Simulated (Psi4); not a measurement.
# BH2F (SMILES BF): MP2/cc-pVTZ, part 2 of 2

Psi4 1.11. Earlier steps stand in the parts before.

## 3. The doublet cation at the same level

job.inp reads:

```
memory 1.6 GB

molecule system {
  1 2
  B     -0.05158952    -0.00755890    -0.05820356
  F      2.00537736    -0.56068174     1.22813301
  H     -1.91334770    -1.22662123     0.35186700
  H      0.06462863     1.68110036    -1.56015789
  units au
  symmetry c1
}

set {
  basis cc-pVTZ
  reference uhf
  puream true
  e_convergence 1e-09
  d_convergence 1e-08
  scf_type pk
  num_frozen_docc 2
  mp2_type conv
  maxiter 200
}

energy("mp2")
print_variables()
```

Run with:

```sh
$ psi4 job.inp job.out -n 1
```

job.out:

```text
Psi4 1.11 release

   => Loading Basis Set <=

    Name: CC-PVTZ
    Role: ORBITAL
    Keyword: BASIS

         ---------------------------------------------------------
                                   SCF
                              UHF Reference
                        1 Threads,   1525 MiB Core
         ---------------------------------------------------------

  ==> Geometry <==

    Molecular point group: c1
    Full point group: C1

    Geometry (in Bohr), charge = 1, multiplicity = 2:

       Center              X                  Y                   Z               Mass
    ------------   -----------------  -----------------  -----------------  -----------------
         B           -1.165395785705     0.313370602412    -0.728777804508    11.009305360000
         F            0.891571094295    -0.239752237588     0.557558765492    18.998403162730
         H           -3.027153965705    -0.905691727588    -0.318707244508     1.007825032230
         H           -1.049177635705     2.002029862412    -2.230732134508     1.007825032230

  Running in c1 symmetry.

  Rotational constants: A =      7.45578  B =      1.07051  C =      0.93610 [cm^-1]
  Rotational constants: A = 223518.73960  B =  32093.00132  C =  28063.60607 [MHz]
  Nuclear repulsion =   27.175758523276198

  Charge       = 1
  Multiplicity = 2
  Electrons    = 15
  Nalpha       = 8
  Nbeta        = 7

  ==> Algorithm <==

  SCF Algorithm Type is PK.
  DIIS enabled.
  MOM disabled.
  Fractional occupation disabled.
  Guess Type is SAD.
  Energy threshold   = 1.00e-09
  Density threshold  = 1.00e-08
  Integral threshold = 1.00e-12

  ==> Primary Basis <==

  Basis Set: CC-PVTZ
    Blend: CC-PVTZ
    Number of shells: 32
    Number of basis functions: 88
    Number of Cartesian functions: 100
    Spherical Harmonics?: true
    Max angular momentum: 3

  ==> Integral Setup <==

  Using in-core PK algorithm.
   Calculation information:
      Number of atoms:                   4
      Number of AO shells:              32
      Number of primitives:             68
      Number of atomic orbitals:       100
      Number of basis functions:        88

      Integral cutoff                 1.00e-12
      Number of threads:                 1

  Performing in-core PK
  Using 15338972 doubles for integral storage.
  We computed 139656 shell quartets total.
  Whereas there are 139656 unique shell quartets.

  ==> DiskJK: Disk-Based J/K Matrices <==

    J tasked:                  Yes
    K tasked:                  Yes
    wK tasked:                  No
    Memory [MiB]:             1144
    Schwarz Cutoff:          1E-12

  Minimum eigenvalue in the overlap matrix is 2.2083238275E-03.
  Reciprocal condition number of the overlap matrix is 4.3174946048E-04.
    Using symmetric orthogonalization.

  ==> Pre-Iterations <==

  SCF Guess: Superposition of Atomic Densities via on-the-fly atomic UHF (no occupation information).

   -------------------------
    Irrep   Nso     Nmo
   -------------------------
     A         88      88
   -------------------------
    Total      88      88
   -------------------------

  ==> Iterations <==

                        Total Energy        Delta E     RMS |[F,P]|

   @UHF iter SAD:  -124.53944272510878   -1.24539e+02   0.00000e+00
   @UHF iter   1:  -124.86279204880516   -3.23349e-01   3.35435e-03 ADIIS/DIIS
   @UHF iter   2:  -124.90784178219431   -4.50497e-02   2.14882e-03 ADIIS/DIIS
   @UHF iter   3:  -124.91917054212050   -1.13288e-02   5.78750e-04 ADIIS/DIIS
   @UHF iter   4:  -124.92086171242366   -1.69117e-03   1.70606e-04 ADIIS/DIIS
   @UHF iter   5:  -124.92114473301297   -2.83021e-04   6.18642e-05 DIIS
   @UHF iter   6:  -124.92119482161027   -5.00886e-05   2.03339e-05 DIIS
   @UHF iter   7:  -124.92120117460115   -6.35299e-06   8.69197e-06 DIIS
   @UHF iter   8:  -124.92120254734941   -1.37275e-06   4.07382e-06 DIIS
   @UHF iter   9:  -124.92120299859613   -4.51247e-07   2.48783e-06 DIIS
   @UHF iter  10:  -124.92120321118702   -2.12591e-07   1.21640e-06 DIIS
   @UHF iter  11:  -124.92120326482035   -5.36333e-08   3.74406e-07 DIIS
   @UHF iter  12:  -124.92120326810955   -3.28920e-09   6.15263e-08 DIIS
   @UHF iter  13:  -124.92120326814513   -3.55840e-11   1.83879e-08 DIIS
   @UHF iter  14:  -124.92120326814818   -3.04112e-12   3.81656e-09 DIIS
  Energy and wave function converged.

  ==> Post-Iterations <==

   @Spin Contamination Metric:   3.154006247E-02
   @S^2 Expected:                7.500000000E-01
   @S^2 Observed:                7.815400625E-01
   @S   Expected:                5.000000000E-01
   @S   Observed:                5.000000000E-01

    Orbital Energies [Eh]
    ---------------------

    Alpha Occupied:

       1A    -26.657136     2A     -8.050345     3A     -1.955791
       4A     -1.142957     5A     -1.067501     6A     -1.020830
       7A     -0.997171     8A     -0.912984

    Alpha Virtual:

       9A     -0.204061    10A     -0.064990    11A     -0.042427
      12A     -0.000873    13A      0.020575    14A      0.038104
      15A      0.068570    16A      0.198745    17A      0.201544
      18A      0.273726    19A      0.292274    20A      0.350756
      21A      0.425249    22A      0.464760    23A      0.512311
      24A      0.759033    25A      0.788414    26A      0.803745
      27A      0.816291    28A      0.818851    29A      0.905893
      30A      0.991282    31A      1.063410    32A      1.107286
      33A      1.197277    34A      1.254661    35A      1.295237
      36A      1.471654    37A      1.580873    38A      1.585275
      39A      1.658546    40A      1.723707    41A      1.772004
      42A      1.775818    43A      1.794863    44A      1.884243
      45A      2.030482    46A      2.061113    47A      2.199181
      48A      2.238853    49A      2.327835    50A      2.478504
      51A      2.577408    52A      2.933978    53A      2.955751
      54A      2.980545    55A      3.029472    56A      3.260166
      57A      3.432293    58A      3.460723    59A      3.585623
      60A      3.771946    61A      3.803604    62A      3.813775
      63A      3.947256    64A      4.131026    65A      4.190357
      66A      4.261599    67A      4.298225    68A      4.426649
      69A      4.546860    70A      4.753143    71A      4.764792
      72A      4.990523    73A      5.553805    74A      5.622970
      75A      7.070298    76A      7.071756    77A      7.191995
      78A      7.205555    79A      7.287221    80A      7.327006
      81A      7.503022    82A      8.560257    83A      8.628743
      84A      8.701123    85A      9.073661    86A      9.207787
      87A      9.516114    88A     11.852829

    Beta Occupied:

       1A    -26.644453     2A     -8.050321     3A     -1.922277
       4A     -1.097604     5A     -0.984057     6A     -0.936432
       7A     -0.907808

    Beta Virtual:

       8A     -0.419490     9A     -0.202420    10A     -0.059144
      11A     -0.027895    12A      0.021193    13A      0.044760
      14A      0.065021    15A      0.068067    16A      0.213241
      17A      0.223153    18A      0.297938    19A      0.338943
      20A      0.350957    21A      0.435888    22A      0.483597
      23A      0.554779    24A      0.788649    25A      0.812414
      26A      0.819467    27A      0.824567    28A      0.829716
      29A      0.940636    30A      1.011045    31A      1.083208
      32A      1.118755    33A      1.197154    34A      1.284407
      35A      1.323584    36A      1.476952    37A      1.578614
      38A      1.599596    39A      1.661354    40A      1.742858
      41A      1.780419    42A      1.792451    43A      1.795010
      44A      1.898994    45A      2.053374    46A      2.088199
      47A      2.223483    48A      2.256354    49A      2.354179
      50A      2.494479    51A      2.619920    52A      2.937285
      53A      2.985531    54A      3.014802    55A      3.046930
      56A      3.289075    57A      3.458485    58A      3.489216
      59A      3.610106    60A      3.813397    61A      3.845868
      62A      3.858115    63A      3.978761    64A      4.152570
      65A      4.221075    66A      4.305572    67A      4.320007
      68A      4.455277    69A      4.572496    70A      4.786816
      71A      4.791781    72A      4.998173    73A      5.560924
      74A      5.652463    75A      7.083500    76A      7.085073
      77A      7.201457    78A      7.213796    79A      7.290567
      80A      7.334656    81A      7.516358    82A      8.564155
      83A      8.656258    84A      8.731224    85A      9.079444
      86A      9.231411    87A      9.521587    88A     11.865066

    Final Occupation by Irrep:
              A
    DOCC [     7 ]
    SOCC [     1 ]
    NA   [     8 ]
    NB   [     7 ]

  @UHF Final Energy:  -124.92120326814818

   => Energetics <=

    Nuclear Repulsion Energy =             27.1757585232761976
    One-Electron Energy =                -221.8462572251609686
    Two-Electron Energy =                  69.7492954337366058
    Total Energy =                       -124.9212032681481759

  UHF NO Occupations:
  HONO-2 :    6  A 1.9972706
  HONO-1 :    7  A 1.9870727
  HONO-0 :    8  A 1.0000000
  LUNO+0 :    9  A 0.0129273
  LUNO+1 :   10  A 0.0027294
  LUNO+2 :   11  A 0.0000991
  LUNO+3 :   12  A 0.0000769

Computation Completed

Properties will be evaluated at   0.000000,   0.000000,   0.000000 [a0]

Properties computed using the SCF density matrix

 Multipole Moments:

 ------------------------------------------------------------------------------------
     Multipole            Electronic (a.u.)      Nuclear  (a.u.)        Total (a.u.)
 ------------------------------------------------------------------------------------

 L = 1.  Multiply by 2.5417464519 to convert [e a0] to [Debye]
 Dipole X            :          0.2138161           -1.8791707           -1.6653546
 Dipole Y            :         -0.0573375            0.5054210            0.4480835
 Dipole Z            :          0.1336118           -1.1752995           -1.0416877
 Magnitude           :                                                    2.0147700

 ------------------------------------------------------------------------------------

	total time  =          2 seconds =       0.03 minutes
 MINTS: Wrapper to libmints.

   Calculation information:
      Number of threads:                 1
      Number of atoms:                   4
      Number of AO shells:              32
      Number of SO shells:              32
      Number of primitives:             68
      Number of atomic orbitals:       100
      Number of basis functions:        88

      Number of irreps:                  1
      Integral cutoff                 1.00e-12
      Number of functions per irrep: [  88 ]

 OEINTS: Overlap, kinetic, potential, dipole, and quadrupole integrals
         stored in file 35.

      Computing two-electron integrals...done
      Computed 7463504 non-zero two-electron integrals.
        Stored in file 33.

  Module OCC Options:
  ----------------------------------------------------------------------------
  ACTIVE                        => (empty)
  BASIS_RELATIVISTIC            => (empty)
  BENCH                         => (empty)
  CACHELEVEL                    => (empty)
  CCL_ENERGY                    => (empty)
  CC_MAXITER                    => (empty)
  CC_TYPE                       => (empty)
  CEPA_OS_SCALE                 => (empty)
  CEPA_SOS_SCALE                => (empty)
  CEPA_SS_SCALE                 => (empty)
  CEPA_TYPE                     => (empty)
  CI_TYPE                       => (empty)
  CUBEPROP_BASIS_FUNCTIONS      => (empty)
  CUBEPROP_FILEPATH             => (empty)
  CUBEPROP_ISOCONTOUR_THRESHOLD => (empty)
  CUBEPROP_ORBITALS             => (empty)
  CUBEPROP_TASKS                => (empty)
  CUBIC_BASIS_TOLERANCE         => (empty)
  CUBIC_BLOCK_MAX_POINTS        => (empty)
  CUBIC_GRID_OVERAGE            => (empty)
  CUBIC_GRID_SPACING            => (empty)
  CUTOFF                        => (empty)
  DDX                           => (empty)
  DEBUG                         => (empty)
  DERTYPE                       => (empty)
  DF_BASIS_CC                   => (empty)
  DIE_IF_NOT_CONVERGED          => (empty)
  DIIS_MAX_VECS                 => (empty)
  DIIS_MIN_VECS                 => (empty)
  DKH_ORDER                     => (empty)
  DOCC                          => (empty)
  DO_DIIS                       => (empty)
  DO_LEVEL_SHIFT                => (empty)
  DO_SCS                        => (empty)
  DO_SOS                        => (empty)
  E3_SCALE                      => (empty)
  EA_POLES                      => (empty)
  EKT_EA                        => (empty)
  EKT_IP                        => (empty)
  EP_EA_POLES                   => (empty)
  EP_IP_POLES                   => (empty)
  EP_MAXITER                    => (empty)
  EXTERNAL_POTENTIAL_SYMMETRY   => (empty)
  E_CONVERGENCE                 => 1e-09           !
  FREEZE_CORE                   => (empty)
  FREEZE_CORE_POLICY            => (empty)
  FROZEN_DOCC                   => (empty)
  FROZEN_UOCC                   => (empty)
  INTEGRAL_PACKAGE              => (empty)
  IP_POLES                      => (empty)
  LEVEL_SHIFT                   => (empty)
  LITERAL_CFOUR                 => (empty)
  LS_THC_BASIS_TOLERANCE        => (empty)
  LS_THC_DF                     => (empty)
  LS_THC_PRUNING_SCHEME         => (empty)
  LS_THC_RADIAL_POINTS          => (empty)
  LS_THC_SPHERICAL_POINTS       => (empty)
  LS_THC_S_EPSILON              => (empty)
  LS_THC_WEIGHTS_TOLERANCE      => (empty)
  MAT_NUM_COLUMN_PRINT          => (empty)
  MAX_MOGRAD_CONVERGENCE        => (empty)
  MAX_RADIAL_MOMENT             => (empty)
  MBIS_D_CONVERGENCE            => (empty)
  MBIS_MAXITER                  => (empty)
  MBIS_PRUNING_SCHEME           => (empty)
  MBIS_RADIAL_POINTS            => (empty)
  MBIS_SPHERICAL_POINTS         => (empty)
  MOGRAD_DAMPING                => (empty)
  MOLDEN_WITH_VIRTUAL           => (empty)
  MO_MAXITER                    => (empty)
  MO_READ                       => (empty)
  MO_STEP_MAX                   => (empty)
  MO_WRITE                      => (empty)
  MP2_OS_SCALE                  => (empty)
  MP2_SOS_SCALE                 => (empty)
  MP2_SOS_SCALE2                => (empty)
  MP2_SS_SCALE                  => (empty)
  MP2_TYPE                      => CONV            !
  MP_TYPE                       => (empty)
  NAT_ORBS                      => (empty)
  NUM_FROZEN_DOCC               => 2               !
  NUM_FROZEN_UOCC               => (empty)
  NUM_GPUS                      => (empty)
  OCC_ORBS_PRINT                => (empty)
  OEPROP                        => (empty)
  OPT_METHOD                    => (empty)
  ORBITAL_OPTIMIZER_PACKAGE     => (empty)
  ORB_OPT                       => FALSE           !
  ORB_RESP_SOLVER               => (empty)
  ORTH_TYPE                     => (empty)
  OS_SCALE                      => (empty)
  PARENT_SYMMETRY               => (empty)
  PCG_BETA_TYPE                 => (empty)
  PCG_CONVERGENCE               => (empty)
  PCG_MAXITER                   => (empty)
  PCM                           => (empty)
  PE                            => (empty)
  PRINT                         => (empty)
  PRINT_NOONS                   => (empty)
  PROPERTIES                    => (empty)
  PROPERTIES_ORIGIN             => (empty)
  PUREAM                        => TRUE            !
  QC_MODULE                     => (empty)
  RAS1                          => (empty)
  RAS2                          => (empty)
  RAS3                          => (empty)
  RAS4                          => (empty)
  RELATIVISTIC                  => (empty)
  RELAXED                       => (empty)
  REMP_A                        => (empty)
  RESTRICTED_DOCC               => (empty)
  RESTRICTED_UOCC               => (empty)
  RMS_MOGRAD_CONVERGENCE        => (empty)
  R_CONVERGENCE                 => (empty)
  SCF_TYPE                      => PK              !
  SCREENING                     => (empty)
  SCS_TYPE                      => (empty)
  SOCC                          => (empty)
  SOS_TYPE                      => (empty)
  SPIN_SCALE_TYPE               => NONE            !
  SS_SCALE                      => (empty)
  SYMMETRIZE                    => (empty)
  TPDM_ABCD_TYPE                => (empty)
  WFN                           => (empty)
  WFN_TYPE                      => OMP2            !
  WRITER_FILE_LABEL             => (empty)
  ZORA_BASIS_TOLERANCE          => (empty)
  ZORA_NR_DEBUG                 => (empty)
  ZORA_PRUNING_SCHEME           => (empty)
  ZORA_RADIAL_POINTS            => (empty)
  ZORA_SPHERICAL_POINTS         => (empty)

 ==============================================================================
 ==============================================================================
 ==============================================================================

                             MP2

 ==============================================================================
 ==============================================================================
 ==============================================================================

	MO spaces per irreps...

	IRREP   FC   AOCC  BOCC  AVIR    BVIR  FV
	==========================================
	   A     2     6     5    80     81     0
	==========================================

	Computing MP2 energy using SCF MOs (Canonical MP2)...
	==============================================================================
	Nuclear Repulsion Energy (a.u.)    :    27.17575852327620
	SCF Energy (a.u.)                  :  -124.92120326814818
	REF Energy (a.u.)                  :  -124.92120326814818
	Alpha-Alpha Contribution (a.u.)    :    -0.04034502362044
	Alpha-Beta Contribution (a.u.)     :    -0.25822247918279
	Beta-Beta Contribution (a.u.)      :    -0.04452462882061
	Scaled_SS Correlation Energy (a.u.):    -0.02828988414702
	Scaled_OS Correlation Energy (a.u.):    -0.30986697501935
	SCS-MP2 Total Energy (a.u.)        :  -125.25936012731454
	SOS-MP2 Total Energy (a.u.)        :  -125.23107024316752
	SCSN-MP2 Total Energy (a.u.)       :  -125.07057385644441
	SCS-MP2-VDW Total Energy (a.u.)    :  -125.29416286772268
	SOS-PI-MP2 Total Energy (a.u.)     :  -125.28271473900408
	MP2 Correlation Energy (a.u.)      :    -0.34309213162384
	MP2 Total Energy (a.u.)            :  -125.26429539977201
	==============================================================================

	total time  =          2 seconds =       0.03 minutes

  Variable Map:
  ----------------------------------------------------------------------------
  "CURRENT CORRELATION ENERGY"           =>      -0.343092131624
  "CURRENT ENERGY"                       =>    -125.264295399772
  "CURRENT REFERENCE ENERGY"             =>    -124.921203268148
  "DD SOLVATION ENERGY"                  =>       0.000000000000
  "HF KINETIC ENERGY"                    =>     124.806936459306
  "HF POTENTIAL ENERGY"                  =>    -249.728139727455
  "HF TOTAL ENERGY"                      =>    -124.921203268148
  "HF VIRIAL RATIO"                      =>       2.000915548543
  "MP2 CORRELATION ENERGY"               =>      -0.343092131624
  "MP2 DOUBLES ENERGY"                   =>      -0.343092131624
  "MP2 OPPOSITE-SPIN CORRELATION ENERGY" =>      -0.258222479183
  "MP2 SAME-SPIN CORRELATION ENERGY"     =>      -0.084869652441
  "MP2 SINGLES ENERGY"                   =>       0.000000000000
  "MP2 TOTAL ENERGY"                     =>    -125.264295399772
  "NUCLEAR REPULSION ENERGY"             =>      27.175758523276
  "ONE-ELECTRON ENERGY"                  =>    -221.846257225161
  "PCM POLARIZATION ENERGY"              =>       0.000000000000
  "PE ENERGY"                            =>       0.000000000000
  "SCF ITERATION ENERGY"                 =>    -124.921203268148
  "SCF ITERATIONS"                       =>      14.000000000000
  "SCF TOTAL ENERGY"                     =>    -124.921203268148
  "SCS(N)-MP2 CORRELATION ENERGY"        =>      -0.149370588296
  "SCS(N)-MP2 TOTAL ENERGY"              =>    -125.070573856444
  "SCS-MP2 CORRELATION ENERGY"           =>      -0.338156859166
  "SCS-MP2 TOTAL ENERGY"                 =>    -125.259360127315
  "SCS-MP2-VDW CORRELATION ENERGY"       =>      -0.372959599575
  "SCS-MP2-VDW TOTAL ENERGY"             =>    -125.294162867723
  "SOS-MP2 CORRELATION ENERGY"           =>      -0.309866975019
  "SOS-MP2 TOTAL ENERGY"                 =>    -125.231070243168
  "SOS-PI-MP2 CORRELATION ENERGY"        =>      -0.361511470856
  "SOS-PI-MP2 TOTAL ENERGY"              =>    -125.282714739004
  "TWO-ELECTRON ENERGY"                  =>      69.749295433737

  Array Variable Map:
  ----------------------------------------------------------------------------
  "CURRENT DIPOLE"                       =>      -1.665354612777 ... -1.041687729736 1 by 3
  "SCF DIPOLE"                           =>      -1.665354612777 ... -1.041687729736 1 by 3
  "SCF TOTAL ENERGIES"                   =>    -124.539442725109 ... -124.921203268148 1 by 15

    Psi4 run time: 0:00:04.73
```

Wall time 6 s (1 thread of Intel Xeon Platinum 8275CL at 3.00GHz (Skylake/Cascade Lake), shared host); peak memory 0.45 GiB.

## 4. Results

What follows sums up all 2 parts.

At MP2/cc-pVTZ, 2 core orbitals frozen:

| quantity | value |
| --- | --- |
| singlet BH2F: total energy | -125.73108 Eh |
| singlet BH2F: HOMO energy (Hartree–Fock orbitals) | -13.26 eV |
| singlet BH2F: LUMO energy (Hartree–Fock orbitals) | 2.38 eV |
| singlet BH2F: HOMO–LUMO gap (Hartree–Fock orbitals) | 15.63 eV |
| singlet BH2F: correlation energy (2 core orbitals frozen) | -357.7 mEh |
| doublet cation: total energy | -125.26430 Eh |
| doublet cation: HOMO energy (Hartree–Fock orbitals) (highest over α and β) | -24.70 eV |
| doublet cation: LUMO energy (Hartree–Fock orbitals) (lowest over α and β) | -11.41 eV |
| doublet cation: correlation energy (2 core orbitals frozen) | -343.1 mEh |
| doublet cation: ⟨S²⟩ of the reference determinant | 0.782 |
| vertical ionisation energy (to the doublet cation) | 12.702 eV |

Removing an electron at fixed nuclei costs 12.70 eV (293 kcal/mol).
